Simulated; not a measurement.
## Loss of CH4: C3H5 → C2H + CH4

Species: C3H5 `[CH2]C=C`, doublet; C2H `[C]#C`, doublet; CH4 (methane) `C`, singlet. 

Shapes, held fixed at every level: PBE0-D4/def2-TZVP. Flexible molecules stand in one conformer, not always the lowest. Programs: an electronic-structure code. The zero-point and thermal change to 298 K, harmonic and unscaled (PBE0-D4/def2-TZVP), is -9.8 kJ/mol.

Task: Estimate ΔH(298 K) of this reaction.

Result: B2PLYP/def2-TZVPP gives ΔH(298 K) = +333.3 kJ/mol; the levels span +306.5 to +367.1. The median of the levels is +356.7. No measured value is set beside it here. Spin contamination: C3H5 (⟨S²⟩ up to 0.95), C2H (⟨S²⟩ up to 1.11). Open shells run unrestricted unless RO is named. Core time is wall time times threads, on shared x86 and Arm servers, and rough.

```
               level                    kind  ΔH(298 K) (kJ/mol) core time (sum over the molecules)
       HF/def2-TZVPP            Hartree–Fock              +306.5                                  –
r2SCAN-D4/def2-TZVPP                meta-GGA              +358.1                               15 s
 BHLYP-D4/def2-TZVPP           global hybrid              +359.6                              8.4 s
  PBE0-D4/def2-TZVPP           global hybrid              +367.1                              7.1 s
  wB97M-V/def2-TZVPP  range-separated hybrid              +347.7                               32 s
  wB97X-V/def2-TZVPP  range-separated hybrid              +356.7                               25 s
   B2PLYP/def2-TZVPP           double hybrid              +333.3                               11 s
```

Time and hardware: 24 timed runs behind this (inputs of 3 to 8 atoms) needed 0.25 to 72 s of wall time each (median 2.2 s), on 2 threads (processor not recorded). Of these: PBE0-D4/def2-TZVPP single point (3 runs), 0.25 to 2.5 s each; r2SCAN-D4/def2-TZVPP single point (3 runs), 0.6 to 4.9 s each; wB97X-V/def2-TZVPP single point (3 runs), 0.75 to 7 s each; wB97M-V/def2-TZVPP single point (3 runs), 0.9 to 9 s each. This isn't a like-for-like benchmark. The program was a development build.
